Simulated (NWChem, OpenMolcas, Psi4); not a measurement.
Calibrating B3LYP/6-31G* (Cartesian functions) on O-containing molecules

The dipole moment in D of 8 O-containing molecules: x at B3LYP/6-31G* (Cartesian functions), y as measured (NIST CCCBDB). Shapes, held fixed at every level: PBE0-D4/def2-TZVP. Programs: NWChem 7.3.0, OpenMolcas 26.06, Psi4 1.11. A level may come from different programs for different species; with the same settings they agree closely.

```
                 molecule  x (D)  y (D)
         C2H2O (ethenone)   1.41   1.42
         C3H3NO (oxazole)   1.55   1.50
          CH4O (methanol)   1.67   1.70
              H2O (water)   2.07   1.85
     C2H4O (acetaldehyde)   2.61   2.69
C2H3ClO (acetyl chloride)   2.77   2.72
 C2H3FO (acetyl fluoride)   2.77      ?
       C3H3NO (isoxazole)   2.91   2.90
```

Q: Fit y = c + s·x to the known rows and predict y for C2H3FO.

A: 
1. Means of the 7 rows: x = 2.1414, y = 2.111.
2. Σ(Δx)² = 2.3175, Σ(Δx·Δy) = 2.3397, so the slope is 2.3397/2.3175 = 1.0096.
3. Intercept: 2.111 − (1.0096) × 2.1414 = -0.051. The largest residual of the fit is 0.19.
4. C2H3FO: -0.051 + 1.0096 × 2.77 = 2.75 D.

The measured value is 2.96 D, so the prediction is off by -0.21 D, about the largest residual. Uncorrected, B3LYP/6-31G* (Cartesian functions) misses C2H3FO by -0.19 D, and the other rows by 0.06 on average. The line makes this one worse. Left out in turn, the other rows are missed by 0.09 D on average, worse than no correction.

Wall time of the runs: Psi4 (13 runs), 1.7 to 64 s each. They ran on one thread of various AMD EPYC, Arm Neoverse and Intel Xeon processors. Each time covers all that its run computed. The hosts were shared with other jobs.
